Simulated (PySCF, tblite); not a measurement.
**C₂H₆O₃, a small molecule taken as a stand-in for a surface group (C site with back bonds C, O, O): NMR shifts, core binding energies and electronic excitations**

What NMR shifts, core binding energies and electronic excitations should one expect for `CC(O)(O)O`?

Computed with tblite 0.8.0 and PySCF 2.14.0; each step states its level. No surroundings beyond the atoms listed, unless a continuum is named. Atoms count from 0, parts from 1.

### 1 Starting point

11 atoms, charge 0, multiplicity 1; geometry: distance geometry start.

### 2 Geometry optimisation with GFN2-xTB

Job settings and geometry (Å):

```
{"job": {"kind": "relax", "xc": "GFN2-xTB", "basis": "xTB"}, "charge": 0, "multiplicity": 1}
C     -0.306460     0.017019     0.062827
C      1.153659    -0.327017     0.142620
O     -1.012065    -1.198539    -0.086346
O     -0.803778     0.599737     1.227295
O     -0.502736     0.912817    -0.968647
H      1.666100     0.332251    -0.601013
H      1.351833    -1.374596    -0.198632
H      1.603691    -0.200384     1.145455
H     -1.369985    -1.207287    -1.029979
H     -1.777686     0.699455     1.054214
H     -0.034207     1.744527    -0.704277
```

Level: GFN2-xTB geometry optimisation, gas phase.

On the command line:

```console
$ OMP_NUM_THREADS=1 python cluster_run.py task.json out
```

One launch serves the whole session: the jobs run in the order shown.

Output:

```text
step      E/eV     max force
  0    -531.50851    2.717
  1    -531.68908    0.672
  2    -531.71005    0.376
  3    -531.74160    0.432
  4    -531.77178    0.603
  5    -531.80296    0.553
  6    -531.82286    0.358
  7    -531.83806    0.305
  8    -531.84947    0.325
  9    -531.85969    0.355
 10    -531.86800    0.300
 11    -531.87351    0.205
 12    -531.87651    0.128
 13    -531.87782    0.085
 14    -531.87840    0.066
 15    -531.87880    0.060
 16    -531.87923    0.065
 17    -531.87977    0.077
 18    -531.88040    0.087
 19    -531.88111    0.080
 20    -531.88192    0.099
 21    -531.88277    0.100
 22    -531.88345    0.075
 23    -531.88382    0.047
 24    -531.88399    0.032
 25    -531.88410    0.024
 26    -531.88417    0.024
 27    -531.88424    0.023
 28    -531.88430    0.024
 29    -531.88437    0.030
 30    -531.88444    0.023
 31    -531.88447    0.018
 32    -531.88450    0.018
 33    -531.88452    0.018
 34    -531.88456    0.025
 35    -531.88463    0.024
 36    -531.88469    0.024
 37    -531.88474    0.028
 38    -531.88482    0.031
 39    -531.88500    0.060
 40    -531.88545    0.116
 41    -531.88596    0.230
 42    -531.88750    0.166
 43    -531.88807    0.550
 44    -531.89107    0.202
 45    -531.89306    0.086
 46    -531.89383    0.360
 47    -531.89524    0.219
 48    -531.89754    0.116
 49    -531.89986    0.201
 50    -531.90157    0.136
 51    -531.90251    0.100
 52    -531.90392    0.125
 53    -531.90393    0.306
 54    -531.90439    0.320
 55    -531.90576    0.047
 56    -531.90612    0.038
 57    -531.90669    0.137
 58    -531.90705    0.074
 59    -531.90793    0.132
 60    -531.90892    0.112
 61    -531.91017    0.138
 62    -531.91111    0.183
 63    -531.91222    0.123
 64    -531.91337    0.079
 65    -531.91406    0.087
 66    -531.91509    0.118
 67    -531.91581    0.275
 68    -531.91737    0.133
 69    -531.91959    0.131
 70    -531.92252    0.116
 71    -531.92653    0.292
 72    -531.91695    0.558
 73    -531.93240    0.156
 74    -531.93579    0.137
 75    -531.93246    0.742
 76    -531.94421    0.095
 77    -531.94686    0.157
 78    -531.94797    0.520
 79    -531.95149    0.185
 80    -531.95353    0.171
 81    -531.95231    0.725
 82    -531.95805    0.156
 83    -531.95940    0.123
 84    -531.96030    0.292
 85    -531.96130    0.104
 86    -531.96175    0.079
 87    -531.96219    0.054
 88    -531.96231    0.056
 89    -531.96249    0.051
 90    -531.96261    0.015
 91    -531.96264    0.019
 92    -531.96268    0.023
 93    -531.96274    0.020
 94    -531.96277    0.016
 95    -531.96280    0.011
 96    -531.96281    0.008
 97    -531.96282    0.008
 98    -531.96283    0.007
```

Relaxation path:

| step | energy from step 0 (eV) | largest force (eV/Å) |
| --- | --- | --- |
| 0 | 0.0000 | 2.7172 |
| 4 | -0.2633 | 0.6031 |
| 8 | -0.3410 | 0.3244 |
| 12 | -0.3680 | 0.1276 |
| 16 | -0.3707 | 0.0641 |
| 20 | -0.3734 | 0.0983 |
| 24 | -0.3755 | 0.0313 |
| 28 | -0.3758 | 0.0243 |
| 32 | -0.3760 | 0.0175 |
| 36 | -0.3762 | 0.0244 |
| 40 | -0.3769 | 0.1156 |
| 44 | -0.3826 | 0.2014 |
| 48 | -0.3890 | 0.1160 |
| 52 | -0.3954 | 0.1254 |
| 56 | -0.3976 | 0.0383 |
| 60 | -0.4004 | 0.1120 |
| 64 | -0.4049 | 0.0785 |
| 68 | -0.4089 | 0.1325 |
| 72 | -0.4084 | 0.5588 |
| 76 | -0.4357 | 0.0953 |
| 80 | -0.4450 | 0.1707 |
| 84 | -0.4518 | 0.2912 |
| 88 | -0.4538 | 0.0556 |
| 92 | -0.4542 | 0.0230 |
| 96 | -0.4543 | 0.0079 |
| 98 | -0.4543 | 0.0068 |

Distances of close pairs at the start and the end, largest changes first:

| bond | before (Å) | after (Å) | change (Å) |
| --- | --- | --- | --- |
| O2–H8 | 1.009 | 0.965 | -0.044 |
| C1–H6 | 1.119 | 1.085 | -0.034 |
| C1–H5 | 1.118 | 1.086 | -0.032 |
| C0–O2 | 1.413 | 1.384 | -0.029 |
| O3–H9 | 0.994 | 0.965 | -0.029 |
| O4–H10 | 0.991 | 0.963 | -0.028 |
| C0–O4 | 1.380 | 1.405 | +0.025 |
| C0–C1 | 1.502 | 1.526 | +0.023 |

### 3 Relaxing the molecule at PBE0-D3(BJ)/def2-SVP

Job settings and geometry (Å):

```
{"job": {"xc": "PBE0", "basis": "def2-SVP", "d3": "d3bj", "grid": 2, "kind": "geom", "shake": 0.01}, "charge": 0, "multiplicity": 1}
C     -0.255616    -0.035861     0.021208
C      1.210138    -0.293747     0.169559
O     -0.997991    -1.205070    -0.025394
O     -0.633756     0.781084     1.096652
O     -0.580993     0.644569    -1.195676
H      1.742550     0.650177     0.323336
H      1.587082    -0.793778    -0.719626
H      1.369755    -0.924919     1.030110
H     -1.719172    -1.095823    -0.609428
H     -1.632762     0.796737     1.169388
H     -0.056547     1.448131    -1.249830
```

Output:

```text
step   0  E = -304.94777608  max force = 0.034515
step   1  E = -304.95114904  max force = 0.014352
step   2  E = -304.95215919  max force = 0.004539
step   3  E = -304.95244991  max force = 0.002246
step   4  E = -304.95259254  max force = 0.001237
step   5  E = -304.95265324  max force = 0.001790
step   6  E = -304.95267553  max force = 0.000671
step   7  E = -304.95267858  max force = 0.000186
optimisation converged
```

It took 34 s on 1 thread of Arm Neoverse V1, shared host; peak memory 0.54 GiB.

Relaxation path:

| step | energy from step 0 (eV) | largest force component (eV/Å) |
| --- | --- | --- |
| 0 | 0.0000 | 1.7748 |
| 1 | -0.0918 | 0.7380 |
| 2 | -0.1193 | 0.2334 |
| 3 | -0.1272 | 0.1155 |
| 4 | -0.1311 | 0.0636 |
| 5 | -0.1327 | 0.0920 |
| 6 | -0.1333 | 0.0345 |
| 7 | -0.1334 | 0.0096 |

Close pairs (by a distance rule), those that changed most:

| bond | before (Å) | after (Å) | change (Å) |
| --- | --- | --- | --- |
| O3–H9 | 1.002 | 0.965 | -0.036 |
| O2–H8 | 0.934 | 0.965 | +0.030 |
| C0–O4 | 1.432 | 1.404 | -0.028 |
| C1–H7 | 1.079 | 1.098 | +0.019 |
| C0–C1 | 1.496 | 1.514 | +0.018 |
| C0–O3 | 1.402 | 1.390 | -0.013 |
| C1–H6 | 1.088 | 1.097 | +0.010 |
| C1–H5 | 1.095 | 1.099 | +0.005 |

The next job starts from the end point, and lists it.

| at the end point | value |
| --- | --- |
| point group (found at 0.08 Å tolerance) | C1 |
| rotational constants (GHz, main isotopes) | 5.479, 5.138, 5.024 |
| dipole moment (D) | 1.59 |

### 4 Nuclear shieldings: PBE0/pcSseg-2

Job settings and geometry (Å):

```
{"job": {"kind": "nmr", "xc": "PBE0", "basis": "pcSseg-2"}, "charge": 0, "multiplicity": 1}
C     -0.245923    -0.098557     0.053789
C      1.256183     0.079951    -0.006646
O     -0.583791    -1.435715    -0.087888
O     -0.671883     0.397267     1.279966
O     -0.905065     0.559309    -0.996955
H      1.524367     1.131078     0.170873
H      1.618430    -0.231799    -0.994297
H      1.730466    -0.536861     0.767809
H     -1.269300    -1.468820    -0.765812
H     -1.569562     0.068112     1.413596
H     -0.850612     1.505923    -0.825573
```

With the program's defaults for keys left out, this is: GIAO PBE0/pcSseg-2 NMR shielding, non-relativistic, gas phase.

Output:

```text
coarse grid: 9152 points
cycle   1  E = -305.1291935862  dE =  7.508e-01  |g| = 1.041e+00  |ddm| = 2.075e+00
cycle   2  E = -304.9783753275  dE =  1.508e-01  |g| = 1.413e+00  |ddm| = 1.516e+00
cycle   3  E = -305.3161640571  dE = -3.378e-01  |g| = 6.748e-02  |ddm| = 9.660e-01
cycle   4  E = -305.3168352173  dE = -6.712e-04  |g| = 3.322e-02  |ddm| = 5.497e-02
cycle   5  E = -305.3170803490  dE = -2.451e-04  |g| = 5.834e-03  |ddm| = 2.272e-02
cycle   6  E = -305.3170852838  dE = -4.935e-06  |g| = 2.477e-03  |ddm| = 4.388e-03
final grid: 88272 points
cycle   7  E = -305.3079504226  dE = -9.935e-05  |g| = 9.778e-03  |ddm| = 3.869e-02
cycle   8  E = -305.3079352199  dE =  1.520e-05  |g| = 1.351e-02  |ddm| = 1.121e-02
cycle   9  E = -305.3079668145  dE = -3.159e-05  |g| = 7.149e-04  |ddm| = 6.769e-03
cycle  10  E = -305.3079668713  dE = -5.673e-08  |g| = 4.393e-04  |ddm| = 6.356e-04
cycle  11  E = -305.3079669061  dE = -3.486e-08  |g| = 7.466e-05  |ddm| = 2.544e-04
cycle  12  E = -305.3079669070  dE = -8.708e-10  |g| = 2.448e-05  |ddm| = 5.084e-05
converged SCF energy = -305.3079669070

GIAO shielding tensors (ppm)
atom      isotropic    diamagn.    paramagn.     s11        s22        s33       span
  0 C       69.598     236.142    -166.544     55.784     74.510     78.500     22.716
  1 C      155.660     243.235     -87.575    139.046    144.189    183.745     44.699
  2 O      213.446     387.370    -173.923    146.016    195.356    298.967    152.951
  3 O      186.558     388.005    -201.447    129.844    163.295    266.536    136.692
  4 O      192.265     388.823    -196.558    117.531    186.481    272.782    155.251
  5 H       29.934      30.086      -0.152     26.650     28.219     34.933      8.282
  6 H       29.892      29.581       0.311     26.649     28.091     34.935      8.287
  7 H       29.496      29.078       0.417     26.111     27.628     34.748      8.637
  8 H       28.926      31.780      -2.854     21.934     26.217     38.626     16.692
  9 H       29.533      31.525      -1.992     23.860     26.123     38.617     14.758
 10 H       29.534      32.359      -2.825     23.187     25.814     39.601     16.414
```

Wall time 25 s (1 thread of Arm Neoverse V1, shared host); peak memory 1 GiB.

The references, computed at this level on geometries of the same kind, shield at (ppm): 1H TMS 31.25, 13C TMS 184.1, 17O H2O 328.2. Their shielding less the atom's gives the shift. The references are single molecules in the gas phase, so shifts against H2O, NH3, PH3, H3PO4 or CFCl3 are not on the usual liquid scales and can be off by tens of ppm.

| atoms | environment | σ (ppm) | δ (ppm) |
| --- | --- | --- | --- |
| C0 | carbon bonded to C, 3 O | 69.6 | 114.5 |
| C1 | carbon bonded to C, 3 H | 155.7 | 28.5 |
| H8 | hydrogen on an oxygen bonded to C | 28.93 | 2.32 |
| H7 | hydrogen on a carbon bonded to C | 29.50 | 1.75 |
| H9 | hydrogen on an oxygen bonded to C | 29.53 | 1.71 |
| H10 | hydrogen on an oxygen bonded to C | 29.53 | 1.71 |
| H6 | hydrogen on a carbon bonded to C | 29.89 | 1.35 |
| H5 | hydrogen on a carbon bonded to C | 29.93 | 1.31 |
| O3 | oxygen bonded to C, H | 186.6 | 141.6 |
| O4 | oxygen bonded to C, H | 192.3 | 135.9 |
| O2 | oxygen bonded to C, H | 213.4 | 114.7 |

Charges from the same density, by scheme (e):

| atoms | Mulliken | IAO | Hirshfeld | ESP fit |
| --- | --- | --- | --- | --- |
| C0 | 0.56 | 0.59 | 0.20 | 0.86 |
| C1 | -0.04 | -0.45 | -0.14 | -0.56 |
| O2 | -0.41 | -0.56 | -0.22 | -0.65 |
| O3 | -0.39 | -0.57 | -0.23 | -0.64 |
| O4 | -0.43 | -0.58 | -0.23 | -0.71 |

Mayer bond orders: C0–C1 0.94, C0–O2 1.07, C0–O3 1.06, C0–O4 0.97.

[end of part 1 of 2]
